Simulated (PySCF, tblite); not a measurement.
# C3H2N2: bond homolysis

What do calculations give for the bond homolysis of C3H2N2 (`N#CCC#N`)?

Computed with tblite 0.8.0 and PySCF 2.14.0 and routines of our own; the level stands in each step. Atoms count from 0.

### Step 1. The starting structure

7 atoms, charge 0, multiplicity 1; geometry from: start built from the parent or by distance geometry.

### Step 2. Optimising the geometry with GFN2-xTB

What the job is given:

```
{"job": {"kind": "relax", "xc": "GFN2-xTB", "basis": "xTB"}, "charge": 0, "multiplicity": 1}
N     -2.167900     1.008600    -0.006900
C     -1.235700     0.365500    -0.024500
C      0.001800    -0.476700     0.019800
C      1.198700     0.359200    -0.029600
N      2.172500     0.981800    -0.036000
H      0.015100    -1.115400     0.909900
H      0.022200    -1.113100    -0.886900
```

Launch:

```
$ OMP_NUM_THREADS=1 python redox_run.py task.json out
```

The driver reads the jobs from task.json and runs them one after another.

The program printed:

```text
step      E/eV     max force
  0    -358.96681    2.522
  1    -358.85540    5.270
  2    -359.02280    1.116
  3    -359.00434    2.953
  4    -359.03842    0.326
  5    -359.04163    0.125
  6    -359.04356    0.111
  7    -359.04411    0.093
  8    -359.04494    0.076
  9    -359.04518    0.058
 10    -359.04541    0.046
 11    -359.04562    0.054
 12    -359.04579    0.045
 13    -359.04589    0.029
 14    -359.04595    0.033
 15    -359.04604    0.034
 16    -359.04614    0.032
 17    -359.04623    0.026
 18    -359.04629    0.025
 19    -359.04634    0.026
 20    -359.04642    0.040
 21    -359.04649    0.036
 22    -359.04652    0.018
 23    -359.04653    0.009
```

Along the way: (the energy doesn't fall at every step)

| step | energy from step 0 (eV) | largest force (eV/Å) |
| --- | --- | --- |
| 0 | 0.0000 | 2.5220 |
| 1 | 0.1114 | 5.2703 |
| 2 | -0.0560 | 1.1163 |
| 3 | -0.0375 | 2.9528 |
| 4 | -0.0716 | 0.3259 |
| 5 | -0.0748 | 0.1254 |
| 6 | -0.0768 | 0.1113 |
| 7 | -0.0773 | 0.0930 |
| 8 | -0.0781 | 0.0764 |
| 9 | -0.0784 | 0.0575 |
| 10 | -0.0786 | 0.0459 |
| 11 | -0.0788 | 0.0538 |
| 12 | -0.0790 | 0.0454 |
| 13 | -0.0791 | 0.0293 |
| 14 | -0.0791 | 0.0326 |
| 15 | -0.0792 | 0.0337 |
| 16 | -0.0793 | 0.0316 |
| 17 | -0.0794 | 0.0263 |
| 18 | -0.0795 | 0.0249 |
| 19 | -0.0795 | 0.0265 |
| 20 | -0.0796 | 0.0400 |
| 21 | -0.0797 | 0.0363 |
| 22 | -0.0797 | 0.0179 |
| 23 | -0.0797 | 0.0094 |

Close pairs (by a distance rule), those that changed most:

| bond | before (Å) | after (Å) | change (Å) |
| --- | --- | --- | --- |
| C1–C2 | 1.498 | 1.447 | -0.050 |
| C3–N4 | 1.156 | 1.141 | -0.015 |
| C2–C3 | 1.461 | 1.447 | -0.013 |
| C2–H6 | 1.108 | 1.096 | -0.012 |
| N0–C1 | 1.133 | 1.141 | +0.008 |
| C2–H5 | 1.096 | 1.096 | +0.000 |

The end geometry stands in the next job.

### Step 3. Vibrational analysis with GFN2-xTB

What the job is given:

```
{"job": {"kind": "ir", "xc": "GFN2-xTB", "basis": "xTB"}, "charge": 0, "multiplicity": 1}
N     -2.120874     1.004709    -0.012137
C     -1.185311     0.352013    -0.007852
C      0.000533    -0.477560    -0.001759
C      1.187083     0.351064    -0.019718
N      2.124977     1.000388    -0.029443
H      0.005983    -1.096179     0.902511
H     -0.005724    -1.124627    -0.885755
```

The program printed:

```text
mode    cm-1     km/mol
  1     135.0     10.81
  2     357.2      3.77
  3     378.1      0.00
  4     380.7      1.24
  5     569.1      6.56
  6     880.0     22.91
  7     935.1      5.95
  8    1011.1      4.62
  9    1084.7      0.01
 10    1239.6     42.34
 11    1362.8     20.49
 12    2409.5    292.47
 13    2432.5     83.20
 14    2943.2      0.24
 15    2951.3      0.40
ZPE 114.062  H(298)-E 129.364  G(298)-E 43.040 kJ/mol  S 289.53 J/(mol K)
```

The strongest bands and the atoms that carry them (share of the mass-weighted mode):

| cm⁻¹ | km/mol | atoms |
| --- | --- | --- |
| 135 | 10.8 | N0 38 %, N4 38 %, C2 14 % |
| 569 | 6.6 | C1 40 %, C3 40 % |
| 880 | 22.9 | C2 34 %, H6 23 %, H5 23 % |
| 935 | 6.0 | C2 53 %, N4 12 %, N0 12 % |
| 1240 | 42.3 | C2 46 %, H5 24 %, H6 24 % |
| 1363 | 20.5 | H5 45 %, H6 45 % |
| 2410 | 292.5 | C3 30 %, C1 29 %, N4 20 %, N0 20 % |
| 2432 | 83.2 | C1 30 %, C3 30 %, N0 20 %, N4 19 % |

### Step 4. Optimising the geometry at PBE0-D3(BJ)/def2-SVP

Settings changed since step 3:

```diff
@@ -1,2 +1,2 @@
-{"job": {"kind": "ir", "xc": "GFN2-xTB", "basis": "xTB"}, "charge": 0, "multiplicity": 1}
+{"job": {"xc": "PBE0", "basis": "def2-SVP", "d3": "d3bj", "grid": 1, "kind": "geom"}, "charge": 0, "multiplicity": 1}
 N     -2.120874     1.004709    -0.012137
```

The program printed:

```text
step   0  E = -224.54255639  max force = 0.031371
step   1  E = -224.54436393  max force = 0.003021
step   2  E = -224.54440023  max force = 0.000599
step   3  E = -224.54441092  max force = 0.000539
step   4  E = -224.54441323  max force = 0.000061
optimisation converged
```

It took 7.8 s on 1 thread of Arm Neoverse V1, shared host.

Along the way:

| step | energy from step 0 (eV) | largest force component (eV/Å) |
| --- | --- | --- |
| 0 | 0.0000 | 1.6132 |
| 1 | -0.0492 | 0.1553 |
| 2 | -0.0502 | 0.0308 |
| 3 | -0.0505 | 0.0277 |
| 4 | -0.0505 | 0.0031 |

Close pairs (by a distance rule), those that changed most:

| bond | before (Å) | after (Å) | change (Å) |
| --- | --- | --- | --- |
| N0–C1 | 1.141 | 1.155 | +0.015 |
| C3–N4 | 1.141 | 1.155 | +0.015 |
| C1–C2 | 1.447 | 1.462 | +0.014 |
| C2–C3 | 1.447 | 1.462 | +0.014 |
| C2–H6 | 1.096 | 1.103 | +0.007 |
| C2–H5 | 1.096 | 1.103 | +0.007 |

The end geometry stands in the next job.

| at the end point | value |
| --- | --- |
| point group (found at 0.08 Å tolerance) | C2v |
| rotational constants (GHz, main isotopes) | 21.119, 2.927, 2.613 |
| dipole moment (D) | 3.71 |

### Step 5. Harmonic vibrations (C3H2N2): PBE0-D3(BJ)/def2-SVP

What the job is given:

```
{"job": {"xc": "PBE0", "basis": "def2-SVP", "d3": "d3bj", "grid": 2, "kind": "hessian"}, "charge": 0, "multiplicity": 1}
N     -2.195935     0.975560    -0.014390
C     -1.219120     0.358704    -0.008365
C      0.000237    -0.447137    -0.000202
C      1.221752     0.355169    -0.021991
N      2.200179     0.969252    -0.038956
H      0.004304    -1.087101     0.897951
H     -0.005598    -1.119770    -0.874165
```

The program printed:

```text
coarse grid: 6624 points
cycle   1  E = -224.4204613914  dE =  6.535e-01  |g| = 6.100e-01  |ddm| = 3.179e+00
cycle   2  E = -223.9328862087  dE =  4.876e-01  |g| = 1.586e+00  |ddm| = 1.732e+00
cycle   3  E = -224.5159887789  dE = -5.831e-01  |g| = 4.907e-02  |ddm| = 1.204e+00
cycle   4  E = -224.5165410667  dE = -5.523e-04  |g| = 1.984e-02  |ddm| = 1.083e-01
cycle   5  E = -224.5166472747  dE = -1.062e-04  |g| = 1.860e-03  |ddm| = 2.682e-02
cycle   6  E = -224.5166479386  dE = -6.639e-07  |g| = 7.224e-04  |ddm| = 2.941e-03
final grid: 66352 points
cycle   7  E = -224.5444324864  dE = -1.086e-05  |g| = 3.317e-03  |ddm| = 1.533e-02
cycle   8  E = -224.5444335343  dE = -1.048e-06  |g| = 2.774e-03  |ddm| = 6.752e-03
cycle   9  E = -224.5444354214  dE = -1.887e-06  |g| = 4.901e-04  |ddm| = 2.885e-03
cycle  10  E = -224.5444354643  dE = -4.293e-08  |g| = 2.220e-04  |ddm| = 4.551e-04
cycle  11  E = -224.5444354750  dE = -1.066e-08  |g| = 4.089e-05  |ddm| = 1.831e-04
cycle  12  E = -224.5444354754  dE = -3.755e-10  |g| = 1.023e-05  |ddm| = 4.265e-05
cycle  13  E = -224.5444354754  dE = -1.410e-11  |g| = 7.371e-06  |ddm| = 1.324e-05
converged SCF energy = -224.5444354754

mode    cm-1
  1     145.2
  2     342.4
  3     378.0
  4     379.1
  5     589.1
  6     919.8
  7     925.6
  8    1014.4
  9    1220.9
 10    1334.9
 11    1406.6
 12    2431.0
 13    2433.4
 14    3075.5
 15    3133.0
ZPE 118.005  H(298)-E 133.213  G(298)-E 47.002 kJ/mol  S 289.15 J/(mol K)
```

Run time: 41 s. Hardware: 1 thread of Arm Neoverse V1, shared host; peak memory 1.2 GiB.

Zero-point energy 118.00 kJ/mol (xTB gave 114.06).

### Step 6. Single point (C₃H₂N₂): B3LYP-D3(BJ)/def2-TZVP

Geometry: PBE0-D3(BJ)/def2-SVP.

Settings changed since step 5:

```diff
@@ -1,2 +1,2 @@
-{"job": {"xc": "PBE0", "basis": "def2-SVP", "d3": "d3bj", "grid": 2, "kind": "hessian"}, "charge": 0, "multiplicity": 1}
+{"job": {"kind": "sp", "xc": "B3LYP", "basis": "def2-TZVP", "d3": "d3bj", "grid": 2}, "charge": 0, "multiplicity": 1}
 N     -2.195935     0.975560    -0.014390
```

The program printed:

```text
coarse grid: 6624 points
cycle   1  E = -224.9800858652  dE =  6.564e-01  |g| = 6.391e-01  |ddm| = 2.316e+00
cycle   2  E = -224.3836406412  dE =  5.964e-01  |g| = 1.749e+00  |ddm| = 2.230e+00
cycle   3  E = -225.0788598860  dE = -6.952e-01  |g| = 7.241e-02  |ddm| = 1.634e+00
cycle   4  E = -225.0799225165  dE = -1.063e-03  |g| = 3.450e-02  |ddm| = 1.495e-01
cycle   5  E = -225.0802186909  dE = -2.962e-04  |g| = 2.016e-03  |ddm| = 2.990e-02
cycle   6  E = -225.0802194184  dE = -7.274e-07  |g| = 9.275e-04  |ddm| = 2.638e-03
final grid: 66352 points
cycle   7  E = -225.0756012424  dE = -2.242e-05  |g| = 3.785e-03  |ddm| = 5.030e-02
cycle   8  E = -225.0756000542  dE =  1.188e-06  |g| = 4.332e-03  |ddm| = 5.464e-03
cycle   9  E = -225.0756036480  dE = -3.594e-06  |g| = 1.966e-03  |ddm| = 2.732e-03
cycle  10  E = -225.0756044388  dE = -7.908e-07  |g| = 2.922e-04  |ddm| = 1.493e-03
cycle  11  E = -225.0756044550  dE = -1.619e-08  |g| = 6.367e-05  |ddm| = 1.727e-04
cycle  12  E = -225.0756044559  dE = -8.574e-10  |g| = 2.241e-05  |ddm| = 7.506e-05
converged SCF energy = -225.0756044559
```

Wall time 3.5 s (1 thread of Arm Neoverse V1, shared host); peak memory 0.56 GiB.

### Step 7. Relaxing the molecule with GFN2-xTB

This step treats C3HN2 radical, labelled `N#C[CH]C#N` (the label fixes atoms and charge, not where charge and spin sit).

What the job is given:

```
{"job": {"kind": "relax", "xc": "GFN2-xTB", "basis": "xTB"}, "charge": 0, "multiplicity": 2}
N     -2.179700     0.969400    -0.019700
C     -1.229800     0.367400    -0.031400
C      0.017700    -0.454700     0.003000
C      1.219300     0.369800    -0.042600
N      2.197000     0.965400    -0.027600
H     -0.016600    -1.121500    -0.882900
```

The program printed:

```text
step      E/eV     max force
  0    -342.77233    5.777
  1    -342.68307    8.015
  2    -343.24765    2.677
  3    -343.23948    5.291
  4    -343.39533    1.417
  5    -343.42251    0.579
  6    -343.45775    0.704
  7    -343.48109    0.618
  8    -343.49447    0.498
  9    -343.53483    0.558
 10    -343.55815    0.426
 11    -343.56958    0.171
 12    -343.57178    0.153
 13    -343.57249    0.074
 14    -343.57267    0.025
 15    -343.57269    0.013
 16    -343.57270    0.010
```

Along the way: (the energy doesn't fall at every step)

| step | energy from step 0 (eV) | largest force (eV/Å) |
| --- | --- | --- |
| 0 | 0.0000 | 5.7768 |
| 1 | 0.0893 | 8.0149 |
| 2 | -0.4753 | 2.6773 |
| 3 | -0.4672 | 5.2913 |
| 4 | -0.6230 | 1.4174 |
| 5 | -0.6502 | 0.5787 |
| 6 | -0.6854 | 0.7035 |
| 7 | -0.7088 | 0.6176 |
| 8 | -0.7221 | 0.4978 |
| 9 | -0.7625 | 0.5581 |
| 10 | -0.7858 | 0.4265 |
| 11 | -0.7972 | 0.1707 |
| 12 | -0.7994 | 0.1526 |
| 13 | -0.8002 | 0.0737 |
| 14 | -0.8003 | 0.0249 |
| 15 | -0.8004 | 0.0132 |
| 16 | -0.8004 | 0.0100 |

Distances of close pairs at the start and the end, largest changes first:

| bond | before (Å) | after (Å) | change (Å) |
| --- | --- | --- | --- |
| C1–C2 | 1.494 | 1.378 | -0.117 |
| C2–C3 | 1.458 | 1.378 | -0.080 |
| N0–C1 | 1.125 | 1.155 | +0.030 |
| C2–H5 | 1.109 | 1.081 | -0.029 |
| C3–N4 | 1.145 | 1.155 | +0.010 |

The final coordinates are the input of the step that follows.

### Step 8. Infrared spectrum with GFN2-xTB

What the job is given:

```
{"job": {"kind": "ir", "xc": "GFN2-xTB", "basis": "xTB"}, "charge": 0, "multiplicity": 2}
N     -2.203766     0.920590     0.111742
C     -1.198068     0.389543    -0.088682
C     -0.000375    -0.248438    -0.326520
C      1.200979     0.384454    -0.093704
N      2.210471     0.912061     0.096559
H     -0.001481    -1.262451    -0.700614
```

The program printed:

```text
mode    cm-1     km/mol
  1     137.9     11.91
  2     339.0      3.42
  3     355.8      0.00
  4     373.6      1.58
  5     582.8      6.80
  6     637.9     24.59
  7     977.6      0.37
  8    1064.1      4.97
  9    1303.7      6.24
 10    2202.3     72.89
 11    2293.9     17.07
 12    3064.4      1.85
ZPE 79.749  H(298)-E 95.229  G(298)-E 7.337 kJ/mol  S 294.79 J/(mol K)
```

Which atoms move in the most intense modes:

| cm⁻¹ | km/mol | atoms |
| --- | --- | --- |
| 138 | 11.9 | N0 36 %, N4 36 %, C2 18 % |
| 339 | 3.4 | H5 38 %, C3 22 %, C1 20 % |
| 583 | 6.8 | C1 38 %, C3 38 % |
| 638 | 24.6 | H5 40 %, C2 39 % |
| 1064 | 5.0 | H5 83 % |
| 1304 | 6.2 | C2 74 % |
| 2202 | 72.9 | C3 30 %, C1 30 %, N4 20 %, N0 20 % |
| 2294 | 17.1 | C1 31 %, C3 31 %, N0 19 %, N4 19 % |

### Step 9. Relaxing the molecule at PBE0-D3(BJ)/def2-SVP

This step treats C₃HN₂ radical, labelled `N#C[CH]C#N` (the label fixes atoms and charge, not where charge and spin sit).

Settings changed since step 8:

```diff
@@ -1,2 +1,2 @@
-{"job": {"kind": "ir", "xc": "GFN2-xTB", "basis": "xTB"}, "charge": 0, "multiplicity": 2}
+{"job": {"xc": "PBE0", "basis": "def2-SVP", "d3": "d3bj", "grid": 1, "kind": "geom"}, "charge": 0, "multiplicity": 2}
 N     -2.203766     0.920590     0.111742
```

The program printed:

```text
step   0  E = -223.90053814  max force = 0.027012
step   1  E = -223.90219987  max force = 0.002076
step   2  E = -223.90221130  max force = 0.000292
optimisation converged
```

Run time: 6.4 s. Hardware: 1 thread of Arm Neoverse V1, shared host.

Step by step:

| step | energy from step 0 (eV) | largest force component (eV/Å) |
| --- | --- | --- |
| 0 | 0.0000 | 1.3890 |
| 1 | -0.0452 | 0.1068 |
| 2 | -0.0455 | 0.0150 |

Distances of close pairs at the start and the end, largest changes first:

| bond | before (Å) | after (Å) | change (Å) |
| --- | --- | --- | --- |
| C2–C3 | 1.378 | 1.398 | +0.020 |
| C1–C2 | 1.378 | 1.398 | +0.020 |
| C2–H5 | 1.081 | 1.095 | +0.014 |
| N0–C1 | 1.155 | 1.167 | +0.012 |
| C3–N4 | 1.155 | 1.167 | +0.012 |

The end geometry stands in the next job.

| at the end point | value |
| --- | --- |
| point group (found at 0.08 Å tolerance) | C2v |
| rotational constants (GHz, main isotopes) | 30.102, 2.845, 2.599 |
| dipole moment (D) | 2.78 |
| ⟨S²⟩ | 0.782 |

### Step 10. Harmonic vibrations (C3HN2 radical): PBE0-D3(BJ)/def2-SVP

What the job is given:

```
{"job": {"xc": "PBE0", "basis": "def2-SVP", "d3": "d3bj", "grid": 2, "kind": "hessian"}, "charge": 0, "multiplicity": 2}
N     -2.246425     0.916960     0.107001
C     -1.220201     0.395249    -0.085151
C      0.000199    -0.244702    -0.321118
C      1.224386     0.390944    -0.093131
N      2.253721     0.908952     0.092271
H     -0.002790    -1.273276    -0.696145
```

The program printed:

```text
coarse grid: 6008 points
cycle   1  E = -223.7933079949  dE =  6.956e-01  |g| = 3.812e-01  |ddm| = 2.184e+00
cycle   2  E = -223.3768146236  dE =  4.165e-01  |g| = 1.018e+00  |ddm| = 1.071e+00
cycle   3  E = -223.8730523859  dE = -4.962e-01  |g| = 3.727e-02  |ddm| = 7.595e-01
cycle   4  E = -223.8742872801  dE = -1.235e-03  |g| = 1.499e-02  |ddm| = 7.362e-02
cycle   5  E = -223.8745248666  dE = -2.376e-04  |g| = 7.818e-03  |ddm| = 2.483e-02
cycle   6  E = -223.8746386131  dE = -1.137e-04  |g| = 3.384e-03  |ddm| = 1.738e-02
cycle   7  E = -223.8746675245  dE = -2.891e-05  |g| = 1.541e-03  |ddm| = 9.790e-03
cycle   8  E = -223.8746741636  dE = -6.639e-06  |g| = 6.161e-04  |ddm| = 4.870e-03
final grid: 60984 points
cycle   9  E = -223.9022264398  dE = -9.962e-06  |g| = 1.971e-03  |ddm| = 9.496e-03
cycle  10  E = -223.9022268003  dE = -3.605e-07  |g| = 2.204e-03  |ddm| = 4.165e-03
cycle  11  E = -223.9022283909  dE = -1.591e-06  |g| = 1.231e-03  |ddm| = 2.264e-03
cycle  12  E = -223.9022291439  dE = -7.529e-07  |g| = 2.023e-04  |ddm| = 8.955e-04
cycle  13  E = -223.9022292644  dE = -1.205e-07  |g| = 1.713e-04  |ddm| = 5.788e-04
cycle  14  E = -223.9022293197  dE = -5.534e-08  |g| = 1.151e-04  |ddm| = 5.242e-04
cycle  15  E = -223.9022293299  dE = -1.019e-08  |g| = 4.626e-05  |ddm| = 1.857e-04
cycle  16  E = -223.9022293316  dE = -1.697e-09  |g| = 8.285e-06  |ddm| = 7.466e-05
cycle  17  E = -223.9022293317  dE = -1.193e-10  |g| = 2.588e-06  |ddm| = 2.483e-05
cycle  18  E = -223.9022293317  dE = -9.607e-12  |g| = 6.758e-07  |ddm| = 6.750e-06
converged SCF energy = -223.9022293317

mode    cm-1
  1     148.6
  2     375.3
  3     382.6
  4     417.0
  5     613.0
  6     659.7
  7     967.7
  8    1114.2
  9    1377.9
 10    2213.9
 11    2281.8
 12    3211.3
ZPE 82.320  H(298)-E 97.373  G(298)-E 10.223 kJ/mol  S 292.30 J/(mol K)
```

Wall time 64 s (1 thread of Arm Neoverse V1, shared host); peak memory 1.2 GiB.

Zero-point energy 82.32 kJ/mol (xTB gave 79.75).

(Part 1 of 3 ends here.)
